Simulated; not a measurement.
Input file:

```yaml
crystal:
  periodic: [false, false, false]
  atoms:
    - {symbol: N, position_ang: [0.000000, 0.000000, 0.000000]}
    - {symbol: S, position_ang: [0.000000, 0.000000, 1.422600]}
basis:
  gaussian: {orbitals: def2-mTZVP}
total_charge: 1
magnetization: {spin_polarized: false}
correlation: {method: fic_mrcisd_q, electrons: outside_noble_gas}
scf: {lower_state_search: off}
output: {forces: true}
```

```sh
$ dft run in.yaml --threads 1 --pin off --events-out ev --progress --plain --max-ram 2393MiB
```

(1) One thing in this input was set wrong on purpose, beside settings that are merely unusual. What is the gravest fault, and what does the program do?

## Answers

(1) Method needs an active space. How the run ends: refused.
```
Error: this correlation method needs an active space: name one as the reference
```

The CCSD(T)/def2-mTZVP run behind this (2 atoms in its input) lasted 0.03 s of wall time on one thread of Arm Neoverse V2. The host was shared, so the time is rough. The program was a development build.
